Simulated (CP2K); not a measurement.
# SiH2O (oxosilane): revPBE-D3(BJ)/TZV2P-MOLOPT-PBE-GTH (core potential)

Aim: the vertical ionisation energy of SiH2O (oxosilane) at revPBE-D3(BJ)/TZV2P-MOLOPT-PBE-GTH (core potential), from 2 runs. 

The results are computed with CP2K 2026.2.

2 further runs of the same task are left out: 2 set aside as unsound or not needed.

## 1. Starting point

SiH2O has 4 atoms, charge 0, and is taken as a singlet. As SMILES, `O=[SiH2]`. The shape is that of a PBE0-D4/def2-TZVP optimisation.

Bond lengths: O1–Si2 1.516 Å, Si2–H3 1.485 Å, Si2–H4 1.486 Å. Angles: O1–Si2–H3 124.0°, O1–Si2–H4 124.0°, H3–Si2–H4 111.9°.

## 2. A single-point energy at revPBE-D3(BJ)/TZV2P-MOLOPT-PBE-GTH (core potential)

The input, gas.inp:

```
&GLOBAL
   PROJECT gas
   RUN_TYPE ENERGY
   PRINT_LEVEL MEDIUM
&END

&FORCE_EVAL
   METHOD QUICKSTEP
   &DFT
      BASIS_SET_FILE_NAME BASIS_MOLOPT_UZH
      POTENTIAL_FILE_NAME POTENTIAL_UZH
      &QS
         METHOD GPW
         EPS_DEFAULT 1.0E-10
      &END
      ! plane-wave cutoff in Ry
      &MGRID
         CUTOFF 400
         REL_CUTOFF 50
         NGRIDS 4
      &END
      ! no periodic images
      &POISSON
         PERIODIC NONE
         POISSON_SOLVER MULTIPOLE
      &END
      ! self-consistent field
      &SCF
         SCF_GUESS ATOMIC
         EPS_SCF 1.0E-06
         MAX_SCF 100
         ADDED_MOS 10
         &DIAGONALIZATION
            ALGORITHM STANDARD
         &END
         &MIXING
            METHOD BROYDEN_MIXING
            ALPHA 0.4
            NBUFFER 4
         &END
      &END
      &XC
         &XC_FUNCTIONAL
            &PBE
               PARAMETRIZATION REVPBE
            &END
         &END
         &VDW_POTENTIAL
            POTENTIAL_TYPE PAIR_POTENTIAL
            &PAIR_POTENTIAL
               TYPE DFTD3(BJ)
               PARAMETER_FILE_NAME dftd3.dat
               REFERENCE_FUNCTIONAL revPBE
               R_CUTOFF 15
            &END
         &END
      &END
      &PRINT
         &MOMENTS
            PERIODIC F
            REFERENCE COM
            MAX_MOMENT 1
         &END
         &MO ON
            ENERGIES T
            OCCUPATION_NUMBERS T
            NDIGITS 6
            &EACH
               QS_SCF 0
            &END
            ADD_LAST NUMERIC
         &END
         &HIRSHFELD OFF
         &END
      &END
   &END
   ! structure
   &SUBSYS
      ! box in angstrom
      &CELL
         ABC 7.7 9.3 9.6
         PERIODIC NONE
      &END
      &COORD
         O     -0.283200     0.413500     1.469500
         Si    -0.006700     0.009800     0.034900
         H      0.439900    -1.346000    -0.376200
         H     -0.150000     0.922700    -1.128300
      &END
      &TOPOLOGY
         &CENTER_COORDINATES
         &END
      &END
      &KIND O
         BASIS_SET TZV2P-MOLOPT-PBE-GTH-q6
         POTENTIAL GTH-PBE-q6
      &END
      &KIND Si
         BASIS_SET TZV2P-MOLOPT-PBE-GTH-q4
         POTENTIAL GTH-PBE-q4
      &END
      &KIND H
         BASIS_SET TZV2P-MOLOPT-PBE-GTH-q1
         POTENTIAL GTH-PBE-q1
      &END
   &END
&END
```

Launch:

```
$ OMP_NUM_THREADS=1 cp2k.psmp -i gas.inp -o gas.out
```

What it wrote:

```text
CP2K| version string:                                       CP2K version 2026.2
[...]
 GLOBAL| Method name                                                        CP2K
[...]
 GLOBAL| Run type                                                         ENERGY
[...]
 DFT| Spin restricted Kohn-Sham (RKS) calculation                            RKS
 DFT| Multiplicity                                                             1
[...]
 DFT| Charge                                                                   0
[...]
 FUNCTIONAL| PBE:
[...]
 QS| Method:                                                                 GPW
[...]
 QS| Density cutoff [a.u.]:                                                200.0
[...]
 QS| Relative density cutoff [a.u.]:                                        25.0
[...]
                             - Atoms:                                          4
[...]
                             - Spherical basis functions:                     86
[...]
 Number of electrons:                                                         12
[...]
     1 NoMix/Diag. 0.40E+00    1.6     0.72724773       -20.8542204693 -2.09E+01
[...]
    22 Broy./Diag. 0.40E+00    1.8     0.00000038       -21.1444986863 -1.59E-06
  *** SCF run converged in    22 steps ***
[...]
  Overlap energy of the core charge distribution:               0.00000012427287
  Self energy of the core charge distribution:                -54.61267121204810
  Core Hamiltonian energy:                                     14.98854800879930
  Hartree energy:                                              23.89549278675817
  Exchange-correlation energy:                                 -5.41144802989107
  Dispersion energy:                                           -0.00442036418743
  Total energy:                                               -21.14449868629626
[...]
                     Mulliken Population Analysis
 #  Atom  Element  Kind  Atomic population                           Net charge
       1     O        1          6.549973                             -0.549973
       2     Si       2          3.308054                              0.691946
       3     H        3          1.070701                             -0.070701
       4     H        3          1.071272                             -0.071272
 # Total charge                             12.000000                 -0.000000
[...]
  Dipole moment [Debye]
    X=  0.6504979E+00 Y= -0.9348913E+00 Z= -0.3298961E+01  Total=      3.4900304
 ENERGY| Total FORCE_EVAL ( QS ) energy [hartree]            -21.144498686296259
[...]
```

Wall time 43 s (1 thread of Intel Xeon at 2.70GHz, shared host); peak memory 0.94 GiB.

## 3. The doublet cation at the same level

The input, mol.inp:

```
&GLOBAL
   PROJECT_NAME mol
   RUN_TYPE ENERGY
   PRINT_LEVEL MEDIUM
&END GLOBAL

&FORCE_EVAL
   METHOD QS
   &DFT
      BASIS_SET_FILE_NAME BASIS_MOLOPT_UZH
      POTENTIAL_FILE_NAME POTENTIAL_UZH
      CHARGE 1
      MULTIPLICITY 2
      SPIN_POLARIZED T
      &QS
         METHOD GPW
         EPS_DEFAULT 1.0E-10
      &END QS
      &MGRID
         CUTOFF 400
         REL_CUTOFF 50
         NGRIDS 4
      &END MGRID
      &POISSON
         PERIODIC NONE
         POISSON_SOLVER MULTIPOLE
      &END POISSON
      &SCF
         SCF_GUESS ATOMIC
         EPS_SCF 1.0E-05
         MAX_SCF 40
         &OT
            MINIMIZER DIIS
            PRECONDITIONER FULL_ALL
         &END OT
         &OUTER_SCF
            EPS_SCF 1.0E-05
            MAX_SCF 2
         &END OUTER_SCF
      &END SCF
      &XC
         &XC_FUNCTIONAL
            &PBE
               PARAMETRIZATION REVPBE
            &END PBE
         &END XC_FUNCTIONAL
         &VDW_POTENTIAL
            POTENTIAL_TYPE PAIR_POTENTIAL
            &PAIR_POTENTIAL
               TYPE DFTD3(BJ)
               PARAMETER_FILE_NAME dftd3.dat
               REFERENCE_FUNCTIONAL revPBE
               R_CUTOFF 15
            &END PAIR_POTENTIAL
         &END VDW_POTENTIAL
      &END XC
      &PRINT
         &MOMENTS
            PERIODIC F
            REFERENCE COM
            MAX_MOMENT 1
         &END MOMENTS
         &MO_CUBES
            NLUMO 2
            NHOMO -1
            WRITE_CUBE F
         &END MO_CUBES
         &HIRSHFELD OFF
         &END HIRSHFELD
      &END PRINT
   &END DFT
   &SUBSYS
      &CELL
         ABC 7.7 9.3 9.6
         PERIODIC NONE
      &END CELL
      &COORD
         SCALED T
         O    0.45304545   0.56722043   0.63530208
         Si   0.48895455   0.52381183   0.48586458
         H    0.54695455   0.37802688   0.44304167
         H    0.47034416   0.62197312   0.36469792
      &END COORD
      &KIND O
         BASIS_SET TZV2P-MOLOPT-PBE-GTH-q6
         POTENTIAL GTH-PBE-q6
      &END KIND
      &KIND Si
         BASIS_SET TZV2P-MOLOPT-PBE-GTH-q4
         POTENTIAL GTH-PBE-q4
      &END KIND
      &KIND H
         BASIS_SET TZV2P-MOLOPT-PBE-GTH-q1
         POTENTIAL GTH-PBE-q1
      &END KIND
   &END SUBSYS
&END FORCE_EVAL
```

Launch:

```
$ OMP_NUM_THREADS=1 cp2k.psmp mol.inp > mol.out
```

What it wrote:

```text
CP2K| version string:                                       CP2K version 2026.2
[...]
 GLOBAL| Method name                                                        CP2K
[...]
 GLOBAL| Run type                                                         ENERGY
[...]
 DFT| Spin unrestricted (spin-polarized) Kohn-Sham calculation               UKS
 DFT| Multiplicity                                                             2
[...]
 DFT| Charge                                                                   1
[...]
 FUNCTIONAL| PBE:
[...]
 QS| Method:                                                                 GPW
[...]
 QS| Density cutoff [a.u.]:                                                200.0
[...]
 QS| Relative density cutoff [a.u.]:                                        25.0
[...]
                             - Atoms:                                          4
[...]
                             - Spherical basis functions:                     86
[...]
 Number of electrons:                                                          6
[...]
     1 OT DIIS     0.15E+00    2.5     0.07794316       -19.5486897291 -1.95E+01
[...]
     5 OT DIIS     0.15E+00    3.0     0.00000667       -20.7548468926 -4.65E-08
  *** SCF run converged in     5 steps ***
[...]
  Overlap energy of the core charge distribution:               0.00000012427287
  Self energy of the core charge distribution:                -54.61267121204810
  Core Hamiltonian energy:                                     14.69529533503487
  Hartree energy:                                              24.27170153459150
  Exchange-correlation energy:                                 -5.10475231030014
  Dispersion energy:                                           -0.00442036419778
  Total energy:                                               -20.75484689264678
[...]
                     Mulliken Population Analysis
 #  Atom  Element  Kind  Atomic population (alpha,beta) Net charge  Spin moment
       1     O        1         3.447011     2.658511    -0.105522     0.788499
       2     Si       2         1.532081     1.526865     0.941054     0.005215
       3     H        3         0.510454     0.407250     0.082296     0.103205
       4     H        3         0.510454     0.407374     0.082172     0.103081
 # Total charge and spin        6.000000     5.000000     1.000000     1.000000
[...]
  Dipole moment [Debye]
    X=  0.7063718E+00 Y= -0.1025272E+01 Z= -0.3625393E+01  Total=      3.8332252
[...]
 WARNING : did not converge in ot_eigensolver
 number of iterations          299  exceeded maximum
 current gradient / target gradient   1.5599193546329997E-004  /    1.0000000000000001E-005
[...]
 HOMO - LUMO gap [eV] :    1.953105
 ENERGY| Total FORCE_EVAL ( QS ) energy [hartree]            -20.754846892646782
[...]
```

Run time: 2.3 min. Hardware: 1 thread of Intel Xeon at 2.70GHz, shared host; peak memory 0.83 GiB.

## 4. What came out

Level: revPBE-D3(BJ)/TZV2P-MOLOPT-PBE-GTH (core potential).

| quantity | value |
| --- | --- |
| singlet SiH2O: total energy | -21.14450 Eh |
| singlet SiH2O: dipole moment | 3.49 D |
| singlet SiH2O: HOMO energy | -6.71 eV |
| singlet SiH2O: LUMO energy | -3.04 eV |
| singlet SiH2O: HOMO–LUMO gap | 3.66 eV |
| singlet SiH2O: dispersion energy | -11.61 kJ/mol |
| doublet cation: total energy | -20.75485 Eh |
| doublet cation: HOMO energy (highest over α and β) | -16.35 eV |
| doublet cation: LUMO energy (lowest over α and β) | -14.40 eV |
| doublet cation: dispersion energy | -11.61 kJ/mol |
| doublet cation: ⟨S²⟩ | 0.757 |
| vertical ionisation energy (to the doublet cation) | 10.603 eV |

The vertical ionisation energy comes to 10.60 eV (245 kcal/mol). −ε(HOMO) before ionisation, 6.71 eV, is 3.90 eV below this ionisation energy.
